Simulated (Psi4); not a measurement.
**N2O (SMILES N#[N+][O-]): CCSD(T)/aug-cc-pVDZ (density fitting with cc-pvqz-jkfit, sweep point 5)**

Wanted: a single-point energy of N2O. 

The results are computed with Psi4 1.11.

### Step 1. The system as given

The species is N2O (3 atoms), typed as a singlet with charge 0. As SMILES, `N#[N+][O-]`. Geometry: relaxed at PBE0-D4/def2-TZVP.

Bond lengths: N1–N2 1.118 Å, N2–O3 1.174 Å. Angles: N1–N2–O3 180.0°.

### Step 2. A single-point energy at CCSD(T)/aug-cc-pVDZ (density fitting with cc-pvqz-jkfit, sweep point 5)

input.in

```
memory 1.6 GB

molecule {
  0 1
  N     -0.511700     1.001300    -0.167900
  N     -0.008400     0.016500    -0.002800
  O      0.520100    -1.017800     0.170700
  symmetry c1
}

set globals {
  basis           aug-cc-pVDZ
  puream          true
  scf_type        df
  num_frozen_docc 3
  df_basis_scf    cc-pvqz-jkfit
}

e_tot = energy('ccsd(t)')
print_variables()
```

The run is started by

```bash
psi4 -i input.in -o input.out -n 1
```

input.out:

```text
Psi4 1.11 release

   => Loading Basis Set <=

    Name: AUG-CC-PVDZ
    Role: ORBITAL
    Keyword: BASIS

         ---------------------------------------------------------
                                   SCF
                              RHF Reference
                        1 Threads,   1525 MiB Core
         ---------------------------------------------------------

  ==> Geometry <==

    Molecular point group: c1
    Full point group: C1v

    Geometry (in Angstrom), charge = 0, multiplicity = 1:

[... 90 lines left out ...]
                           Total Energy        Delta E     RMS |[F,P]|
[... 7 lines left out ...]
   @DF-RHF iter   6:  -183.71129031336955   -4.42849e-05   2.27341e-05 DIIS
[... 28 lines left out ...]
    Final Occupation by Irrep:
[... 28 lines left out ...]
 Dipole Y            :          0.0000420           -0.0000006            0.0000415
[... 97 lines left out ...]
	Two-electron energy          =     53.15904765164218
[... 81 lines left out ...]
    Singles MP2 correlation energy            =   -0.000000000000000
[... 7 lines left out ...]
      * CCSD total energy                     = -184.241140132191902
[... 61 lines left out ...]
  "SCF TOTAL ENERGY"                      =>    -183.711292846334
[... 2 lines left out ...]
  Array Variable Map:
  ----------------------------------------------------------------------------
  "CURRENT DIPOLE"                        =>       0.000033803419 ... 0.229197310092 1 by 3
  "SCF DIPOLE"                            =>       0.000033803419 ... 0.229197310092 1 by 3
  "SCF TOTAL ENERGIES"                    =>    -183.100209117716 ... -183.711292846334 1 by 12

    Psi4 run time: 0:00:13.53
```

Wall time 15 s (1 thread of AMD EPYC 7R43 (Zen 3), shared host); peak memory 0.39 GiB.

### Step 3. Outcome

Level: CCSD(T)/aug-cc-pVDZ (density fitting with cc-pvqz-jkfit, sweep point 5), 3 core orbitals frozen.

| quantity | value |
| --- | --- |
| total energy | -184.26747 Eh |
| HOMO energy (Hartree–Fock orbitals) | -13.42 eV |
| LUMO energy (Hartree–Fock orbitals) | 2.18 eV |
| HOMO–LUMO gap (Hartree–Fock orbitals) | 15.59 eV |
| correlation energy (3 core orbitals frozen) | -556.2 mEh |
| (T) correction | -26.33 mEh |
| T1 diagnostic | 0.019 |

What this shows: The triples make up 4.7 % of the correlation energy.
